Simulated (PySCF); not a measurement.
# AlH5S (Al(H2S)H3): levels of theory compared

Aim: a comparison of 4 runs (M06-2X/STO-6G, r2SCAN/STO-6G, CCSDTQ/STO-6G, NEVPT2(2,2)/STO-6G) of AlH5S (Al(H2S)H3). 

Program for the calculation: PySCF 2.14.0.

### Step 1. The molecule

AlH5S: 7 atoms, total charge 0, spin state singlet. As SMILES, `[H][Al]([H])([H])<-[SH2]`. Geometry: a GFN2-xTB relaxation, a rough one for these elements and not checked as a minimum.

Bond lengths: Al1–S2 2.471 Å, S2–H3 1.332 Å, S2–H4 1.332 Å, Al1–H5 1.563 Å, Al1–H6 1.577 Å, Al1–H7 1.563 Å. Angles: Al1–S2–H3 90.6°, Al1–S2–H4 90.1°, S2–Al1–H5 96.0°, S2–Al1–H6 92.1°, S2–Al1–H7 95.6°, H3–S2–H4 92.6°, H5–Al1–H6 118.7°, H5–Al1–H7 120.8°, H6–Al1–H7 118.6°.

### Step 2. The energy at M06-2X/STO-6G (run 1)

The input, job.py:

```python
# Al(H2S)H3
from pyscf import gto, dft

mol = gto.M(
    atom='''
Al     0.129800    -0.221970    -1.011590
S      0.151830    -0.251940     1.458910
H      0.512600     1.030130     1.485280
H     -1.145480     0.049310     1.476400
H      1.682150    -0.187190    -1.188640
H     -0.666140     1.139260    -1.046260
H     -0.664760    -1.557600    -1.174090
''',
    max_memory=1860,
    basis='sto-6g',
    charge=0,
    verbose=3,
)

calc0 = dft.RKS(mol)
calc0.xc = 'm06-2x'
calc0.conv_tol = 1e-10
calc0.grids.level = 5
calc0.kernel()
if not calc0.converged:
    calc0 = calc0.newton().run(calc0.mo_coeff, calc0.mo_occ)

energy = calc0.e_tot
print('Final energy', energy)
```

Started as:

```console
$ OMP_NUM_THREADS=1 python job.py
```

The program printed:

```text
converged SCF energy = -641.172186457725
Final energy -641.1721864577253
```

Wall time 6.3 s (1 thread of Arm Neoverse V1, shared host); peak memory 0.22 GiB.

### Step 3. The energy at r2SCAN/STO-6G (run 2)

The input, input.xyz:

```xyz
7
AlH5S
Al     0.129800    -0.221970    -1.011590
S      0.151830    -0.251940     1.458910
H      0.512600     1.030130     1.485280
H     -1.145480     0.049310     1.476400
H      1.682150    -0.187190    -1.188640
H     -0.666140     1.139260    -1.046260
H     -0.664760    -1.557600    -1.174090
```

The input, input.py:

```python
from pyscf import gto, dft

mol = gto.Mole()
mol.atom = 'input.xyz'
mol.verbose = 3
mol.max_memory = 1860
mol.basis = 'sto-6g'
mol.build()

mf = dft.RKS(mol)
mf.xc = 'r2scan'
mf.conv_tol = 1e-10
mf.grids.level = 5
mf.kernel()
if not mf.converged:
    mf = mf.newton().run(mf.mo_coeff, mf.mo_occ)

energy = mf.e_tot
print('Final energy', energy)
```

Started as:

```console
$ OMP_NUM_THREADS=1 python input.py
```

The program printed:

```text
converged SCF energy = -641.217038367031
Final energy -641.2170383670307
```

It took 5.7 s on 1 thread of Arm Neoverse V1, shared host; peak memory 0.22 GiB.

Run 3 isn't shown in full; the table further down has it.

### Step 4. The energy at NEVPT2(2,2)/STO-6G (run 4)

The input, run.py:

```python
import numpy
from pyscf import gto, scf, mp, mcscf, mrpt

mol = gto.M(
    atom='''
Al     0.129800    -0.221970    -1.011590
S      0.151830    -0.251940     1.458910
H      0.512600     1.030130     1.485280
H     -1.145480     0.049310     1.476400
H      1.682150    -0.187190    -1.188640
H     -0.666140     1.139260    -1.046260
H     -0.664760    -1.557600    -1.174090
''',
    verbose=3,
    basis='sto-6g',
    max_memory=1860,
    charge=0,
    spin=0,
)

calc0 = scf.RHF(mol)
calc0.conv_tol = 1e-10
calc0.kernel()
if not calc0.converged:
    calc0 = calc0.newton().run(calc0.mo_coeff, calc0.mo_occ)

pt = mp.MP2(scf.addons.convert_to_uhf(calc0)).run()
noons, natorbs = mcscf.addons.make_natural_orbitals(pt)
print('natural occupations', numpy.round(noons[:40], 4))
cas = mcscf.CASSCF(calc0, 2, 2)
cas.fix_spin_(ss=0.0)
cas.natorb = True
cas.kernel(natorbs)
e_pt2 = mrpt.NEVPT(cas).kernel()
energy = cas.e_tot + e_pt2
print('E = %.10f Eh' % energy)
```

Started as:

```console
$ OMP_NUM_THREADS=1 python run.py
```

The program printed:

```text
converged SCF energy = -640.031919610569
E(UMP2) = -640.107446604176  E_corr = -0.0755269936066685
E(SCS-UMP2) = -640.118386970917  E_corr = -0.0864673603474961
natural occupations [2.     2.     2.     2.     2.     2.     1.9998 1.9995 1.9995 1.9993
 1.9978 1.9959 1.9897 1.9881 1.9877 1.9872 1.9853 0.0169 0.0166 0.0132
 0.0094 0.0093 0.005 ]
CASSCF energy = -640.047339777360
CASCI E = -640.047339777360  E(CI) = -1.32695830084708  S^2 = 0.0000000
Sr    (-1)',   E = -0.00000000149892
Si    (+1)',   E = -0.00000000007359
Sijrs (0)  ,   E = -0.05644855429244
Sijr  (+1) ,   E = -0.00462352588757
Srsi  (-1) ,   E = -0.00131922717042
Srs   (-2) ,   E = -0.00020286791365
Sij   (+2) ,   E = -0.00049258079315
Sir   (0)' ,   E = -0.00125182908790
Nevpt2 Energy = -0.064338586717645
E = -640.1116783641 Eh
```

It took 1.9 s on 1 thread of Arm Neoverse V1, shared host; peak memory 0.12 GiB.

### Step 5. The series

| run | level | integration grid | frozen core orbitals | energy (Eh) | dipole moment (D) of the reference | HOMO energy (eV) | LUMO energy (eV) | wall time |
| --- | --- | --- | --- | --- | --- | --- | --- | --- |
| 1 | M06-2X/STO-6G | 5 | – | -641.172186 | 3.25 | -6.25 | 6.47 | 6.3 s |
| 2 | r2SCAN/STO-6G | 5 | – | -641.217038 | 3.41 | -3.91 | 4.12 | 5.7 s |
| 3 | CCSDTQ/STO-6G | – | 10 | -640.129551 | 3.03 | -8.49 | 10.75 | 23 s |
| 4 | NEVPT2(2,2)/STO-6G | – | – | -640.111678 | 3.03 | -8.49 | 10.75 | 1.9 s |

### Step 6. Results

| quantity | value |
| --- | --- |
| run 4: total energy | -640.11168 Eh |
| run 4: dipole moment (Hartree–Fock density) | 3.03 D |
| run 4: HOMO energy (Hartree–Fock orbitals) | -8.49 eV |
| run 4: LUMO energy (Hartree–Fock orbitals) | 10.75 eV |
| run 4: HOMO–LUMO gap (Hartree–Fock orbitals) | 19.24 eV |

In words: Totals of different functionals can't be ranked against each other. In runs 1, 2, 3, 4 the basis is minimal, so the values are rough. All runs together took 37 s, the longest 23 s.
